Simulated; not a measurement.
Two structures of C3H4OS, closed shell, reached by relaxing down either side of one saddle point (PBE0-D4/def2-TZVP). Energies are electronic, without zero-point energy. Computed with an electronic-structure code (basis: def2-TZVPP and def2-QZVPP); correlated methods freeze the cores. Extrapolation: Hartree–Fock as exp(−7.88 √X), correlation as X^−2.97. First:

```
atom    x (Å)    y (Å)    z (Å)
  H1  -1.3051  -2.1129   1.0520
  O2  -1.4058  -1.2060   0.7264
  C3  -0.1963  -0.7958   0.3397
  C4  -0.2584   0.5740  -0.1691
  C5   0.7992   1.2374  -0.6225
  S6   1.1258  -1.7480   0.4494
  H7  -1.2442   1.0282  -0.1539
  H8   1.7786   0.7713  -0.6317
  H9   0.7064   2.2518  -0.9903
```

Second:

```
9
angstrom
H -0.0077 -2.6897 1.0238
O -1.7810 -0.9422 0.6975
C -0.6773 -0.6074 0.3599
C -0.3962 0.7290 -0.2017
C 0.7961 1.1595 -0.5924
S 0.7354 -1.7005 0.5061
H -1.2798 1.3553 -0.2713
H 1.6841 0.5395 -0.5260
H 0.9264 2.1565 -0.9959
```

(1) Which bonds change from the first to the second?

(2) Give the saddle point's structure and its height above each. (An estimate is asked for; the value comes from the calculation.)

The T1 diagnostic stays at or below 0.021. The restricted Hartree–Fock reference is unstable towards an unrestricted one at one or more of these structures.

Results:

(1) C₃H₄OS (C=CC(O)=S) → C₃H₄OS (C=CC(=O)S); bonds formed: H1–S6; bonds broken: H1–O2.

(2) The calculation gives: 1.272 eV above the first and 1.297 eV above the second (CCSD(T) at an estimated basis limit (MP2 extrapolated from triple and quadruple zeta, plus CCSD(T) − MP2 in triple zeta)).
H1  (-0.665, -2.220, 0.971)
O2  (-1.499, -1.191, 0.738)
C3  (-0.403, -0.698, 0.342)
C4  (-0.337, 0.657, -0.185)
C5  (0.793, 1.211, -0.611)
S6  (0.852, -1.832, 0.534)
H7  (-1.283, 1.188, -0.207)
H8  (1.728, 0.663, -0.581)
H9  (0.814, 2.222, -1.000)
(Å)

For scale, one of the runs: CCSD(T)/def2-TZVPP, 222 basis functions, launched by `dft run in.yaml --threads 4 --pin off --events-out ev --progress --plain --max-ram 9574MiB`. The run took 86 s on 4 CPU threads of an Arm Neoverse V1 (shared host), with 3.6 GiB of host memory at its peak.
